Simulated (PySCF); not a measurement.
Homolysis of single bonds, series formyl-X. Isolated molecules, 0 K electronic values unless said otherwise. One relaxed conformer stands for each flexible species; it need not be the lowest. Strings in code marks are SMILES.

A: radical fragment (`C[N]C=O` (C–N–C–O torsion 35°))
B: radical fragment (`[CH]=O`)
C: radical fragment (`[OH]`)

Put the candidates in order of highest occupied spin orbital, lowest first, for TPSSh-D3(BJ)/def2-TZVP // PBE0-D3(BJ)/def2-TZVP (PySCF).

C (-8.09 eV), A (-6.98 eV), B (-5.65 eV)
